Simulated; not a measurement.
Compare A (`C=CC(F)(F)F`) with its isomer B (`F[C@H]1[C@H](F)[C@H]1F`).

Program: an electronic-structure code. Geometries: PBE0-D4/def2-TZVP. ΔE: electronic, gas phase. CCSD(T)/CBS adds triple-zeta CCSD(T) − MP2 to the extrapolated MP2 energy (def2 sets, frozen cores). DFT in def2-TZVPP. B3LYP here is the variant with VWN-RPA as its local correlation; programs differ in this.

Problem. Which is lower in electronic energy at CCSD(T)/CBS, and by how much? (An estimate is asked.)

Solution. The calculation gave: A, by 162.8 kJ/mol.

Problem. Give E(B) − E(A) in kJ/mol with CCSD/def2-TZVPP, BLYP-D4, B3LYP-D4, LDA (SPW92), CCSD(T)/def2-SVP, PBE0-D4, B2PLYP. (An estimate is asked.)

Solution. The program gave: CCSD/def2-TZVPP 162.0, BLYP-D4 157.6, B3LYP-D4 156.1, LDA (SPW92) 137.4, CCSD(T)/def2-SVP 171.2, PBE0-D4 141.1, B2PLYP 160.0. None reverses the order clearly.

Problem. Does the order hold for the free energy at 298.15 K (harmonic terms from PBE0-D4)? (An estimate is asked.)

Solution. Computed: Yes: G(B) − G(A) = +165.4 kJ/mol.

Largest T1 diagnostic: 0.012.

At CCSD(T), def2-SVP lies +8.4 kJ/mol from the extrapolated value and def2-TZVPP +1.4 kJ/mol. Leaving LDA and LC-ωPBE aside and taking each functional with its dispersion term where it has one, the values, not all of them listed here, spread over 19.0 kJ/mol, from PBE-D4 to B2PLYP.

Wall times of runs on species here (9 atoms): BLYP-D4/def2-TZVPP single point (2 runs), 1.6 s each; PBE0-D4/def2-TZVPP single point (2 runs), 2.1 s each; CCSD(T)/def2-SVP single point (2 runs), 5.5 s each; CCSD(T)/def2-TZVPP single point (2 runs), 2.4 to 2.5 min each. They ran on 4 threads of Arm Neoverse V1. The hosts were shared, so the times are rough. The program was a development build.
